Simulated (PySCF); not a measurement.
Cyclobutanecarbaldehyde, C5H8O.
Numbering: `[O:1]=[CH:2][CH:3]1[CH2:4][CH2:5][CH2:6]1` (hydrogens: H7 on C2; H8 on C3; H9, H10 on C4; H11, H12 on C5; H13, H14 on C6)

Torsions of this conformer, `[O:1]=[CH:2][CH:3]1[CH2:4][CH2:5][CH2:6]1`: O1–C2–C3–C4 105°.

The closed-shell ground state was solved at several levels (PySCF, density fitting, gas phase, non-relativistic). Geometry: PBE0-D3(BJ)/def2-SVP, one conformer, isolated molecule.

```tsv
level	basis functions	total energy (Eh)	HOMO (eV)	LUMO (eV)	gap (eV)	dipole (D)
PBE0/pcSseg-1	142	-270.1841	-7.33	-0.61	6.72	2.79
PBE0/def2-SVPD	187	-270.0369	-7.39	-0.77	6.62	2.91
CAM-B3LYP/pcSseg-2	328	-270.4979	-8.82	0.46	9.28	2.92
```

(1) What might B3LYP/pcJ-1 (242 basis functions) give for the same quantities?

(2) Over all these levels, which gives the widest orbital gap and which the narrowest?

(3) How far do the dipole and the HOMO energy spread over the levels?

Results:

(1) Total energy -270.5469 Eh, HOMO -7.08 eV, LUMO -0.87 eV, gap 6.21 eV, dipole 2.78 D.

(2) CAM-B3LYP/pcSseg-2 (range-separated hybrid) has the widest, 9.28 eV, and B3LYP/pcJ-1 (global hybrid, 20 % exact exchange) the narrowest, 6.21 eV. Functional and basis both differ between the two, so the spread mixes both effects.

(3) The dipole runs from 2.78 to 2.92 D (mean 2.85 D) and the HOMO from -8.82 to -7.08 eV.

Wall-clock times with 14 atoms in the input: PBE0/pcSseg-1 NMR shielding, 14 s; B3LYP/pcJ-1 indirect spin-spin coupling, 38 s; TDDFT PBE0/def2-SVPD, 53 s; CAM-B3LYP/pcSseg-2 NMR shielding, 70 s. They ran on one thread (processor not recorded). The times give a sense of scale, and aren't a controlled comparison.
